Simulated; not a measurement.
Input file:

```yaml
crystal:
  periodic: [false, false, false]
  atoms:
    - {symbol: C, position_ang: [-1.890600, 0.000000, 0.000000]}
    - {symbol: H, position_ang: [-2.253806, 1.027301, 0.000000]}
    - {symbol: H, position_ang: [-2.253806, -0.513650, 0.889668]}
    - {symbol: H, position_ang: [-2.253806, -0.513650, -0.889669]}
    - {symbol: H, position_ang: [-0.594600, 0.000000, 0.000000]}
    - {symbol: S, position_ang: [0.939400, 0.000000, 0.000000]}
basis:
  gaussian: {orbitals: cc-pVDZ}
magnetization: {spin_polarized: false, initial_magnetization: 2}
correlation: {method: sc_nevpt2, electrons: outside_noble_gas, active_space: {window: {electrons: 5, orbitals: 4}}}
```

```sh
$ dft run in.yaml --threads 1 --pin off --events-out ev --progress --plain --max-ram 2393MiB
```

Problem. What does the program do with this input?

Solution. Stopped by an error. The input was made wrong on purpose (impossible active window), so the run isn't a sound calculation of what was asked.
```
498 factors; integrals over basis functions are off by at most 1.1e-3 eV
mean field evaluation 1: about -11907.4526 eV, gradient 1.6e1 eV
mean field evaluation 2: about -11907.4835 eV, gradient 1.6e1 eV
mean field evaluation 4: about -11908.4058 eV, gradient 2.4e0 eV
mean field evaluation 8: about -11908.4373 eV, gradient 2.6e-1 eV
mean field evaluation 16: about -11908.4401 eV, gradient 2.3e-6 eV
mean field evaluation 32: about -11908.3265 eV, gradient 4.0e0 eV
mean field evaluation 64: about -11908.4401 eV, gradient 3.3e-4 eV
mean field evaluation 96: about -11908.4401 eV, gradient 7.7e-6 eV
mean field -11908.44010009 eV, -437.6271018476 hartree, gradient 2.3e-6 eV, S^2 2.000000; 8 other end points of the search recorded, 0 dependent functions left out
reference -11908.44010009 eV, -437.6271018476 hartree; 14, 12 occupied and 38, 40 virtual orbitals, 498 factors
Error: 5 electrons in 4 orbitals form no window around the highest filled level of the reference
```

Cost: the run behind this (6 atoms in its input) lasted 1.8 s of wall time on one thread of Arm Neoverse V1. The host was shared, and the program was a development build.
